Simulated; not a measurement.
# Which method gave which barrier?

Saddle point of C6H13, doublet (C₂H₅ ([CH2][CH3]) + C₄H₈ (C=C(C)C) → C₆H₁₃ ([CH3][CH2][CH2][C]([CH3])[CH3]); bonds formed: C1–C5), PBE0-D4/def2-TZVP structure:

```
atom    x (Å)    y (Å)    z (Å)
  C1  -0.6368   1.1528  -0.1397
  C2  -0.8770  -0.0442  -0.7234
  C3  -1.9267  -0.9708  -0.2063
  C4  -0.0453  -0.5534  -1.8535
  C5   0.8535   0.8698   1.6258
  C6   1.9764   0.0657   1.0801
  H7  -1.3333   1.5625   0.5823
  H8   0.0583   1.8520  -0.5907
  H9  -1.4799  -1.8933   0.1860
 H10  -2.6124  -1.2777  -1.0042
 H11  -2.5136  -0.5139   0.5920
 H12   0.7059   0.1738  -2.1649
 H13  -0.6698  -0.7935  -2.7221
 H14   0.4717  -1.4823  -1.5827
 H15   1.0125   1.9284   1.8046
 H16   0.1635   0.3879   2.3101
 H17   1.6338  -0.9102   0.7261
 H18   2.4682   0.5708   0.2439
 H19   2.7512  -0.1245   1.8366
```

Program: an electronic-structure code. Basis: def2-TZVPP, with def2-QZVPP for the basis limit. Cores are frozen in the correlated methods; orbitals are unrestricted. B3LYP uses VWN-RPA correlation. Extrapolation: Hartree–Fock as exp(−7.88 √X), correlation as X^−2.97. Four methods, as single points on the PBE0-D4 structures, gave these electronic barriers from the start structure: 3.63, 5.80, 7.78, 12.49 kcal/mol.

(1) The methods were, in alphabetical order, B3LYP-D4, BLYP-D4, CCSD(T), HF. Which gave which? (A judgement: the text doesn't fix the answer.)

T1 diagnostic: at most 0.024. ⟨S²⟩ of the unrestricted Hartree–Fock references: 0.76 to 0.97 (a pure state has 0.75). The unrestricted reference is spin-contaminated, which hurts MP2 most.

## Answers

(1) Computed: BLYP-D4 3.63; B3LYP-D4 5.80; CCSD(T) 7.78; HF 12.49 kcal/mol. For comparison, CCSD(T) at an estimated basis limit (MP2 extrapolated from triple and quadruple zeta, plus CCSD(T) − MP2 in triple zeta) gives 8.01 kcal/mol.

Labels in which every atom is bracketed show which atoms are joined, not bond orders.

For scale, one of the runs: CCSD(T)/def2-TZVPP, 368 basis functions (an equivalent command: `dft run in.yaml --threads 2 --backend cuda`). Hardware: 2 CPU threads and a share of one NVIDIA H100, shared host. Wall time 3.7 min; peak host memory 2.3 GiB.
